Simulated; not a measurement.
in.yaml

```yaml
crystal:
  periodic: [false, false, false]
  atoms:
    - {symbol: Ta, position_ang: [0.022387, -0.000621, 0.360129]}
    - {symbol: Si, position_ang: [-0.142487, 0.007753, -2.107581]}
    - {symbol: H, position_ang: [-0.065867, -1.239674, -2.971612]}
    - {symbol: H, position_ang: [0.017242, 1.135063, -2.953398]}
basis:
  gaussian: {orbitals: def2-SVP}
total_charge: 1
magnetization: {spin_polarized: false, initial_magnetization: 4}
correlation: {active_space: {ras: {orbitals: [3, 4, 44], electrons: 11, max_holes: 2, max_particles: 2}, fixed_orbitals: true}}
output: {forces: true}
```

```sh
$ dft run in.yaml --threads 1 --pin off --events-out ev --progress --plain --max-ram 2393MiB
```

(1) One thing in this input was set wrong on purpose, beside settings that are merely unusual. What is the gravest fault, and what does the program do?

## Answers

(1) Electron count of the space is wrong. How the run ends: stopped by an error.
```
588 factors; integrals over basis functions are off by at most 1.0e-3 eV
mean field evaluation 1: about -9413.4856 eV, gradient 1.8e1 eV
mean field evaluation 2: about -9413.4893 eV, gradient 1.8e1 eV
mean field evaluation 4: about -9416.0397 eV, gradient 2.9e0 eV
mean field evaluation 8: about -9416.1688 eV, gradient 5.3e-1 eV
mean field evaluation 16: about -9416.1847 eV, gradient 3.2e-4 eV
mean field evaluation 32: about -9416.1849 eV, gradient 3.8e-3 eV
mean field evaluation 64: about -9416.1781 eV, gradient 7.9e-1 eV
mean field evaluation 96: about -9414.9862 eV, gradient 1.8e0 eV
mean field evaluation 128: about -9416.1821 eV, gradient 1.2e-1 eV
mean field evaluation 160: about -9416.1735 eV, gradient 5.5e-1 eV
mean field evaluation 192: about -9416.1847 eV, gradient 3.8e-3 eV
mean field -9416.18466765 eV, -346.0384040168 hartree, gradient 1.1e-9 eV, S^2 6.000000; 14 other end points of the search recorded, 0 dependent functions left out
reference -9416.18466765 eV, -346.0384040168 hartree; 16, 12 occupied and 44, 48 virtual orbitals, 588 factors
Error: 11 electrons in 51 orbitals form no window around the highest filled level of the reference
```

Run time: the run behind this (4 atoms in its input) lasted 6 s of wall time on one thread of Arm Neoverse V1. The host was shared with other jobs. The program was a development build.
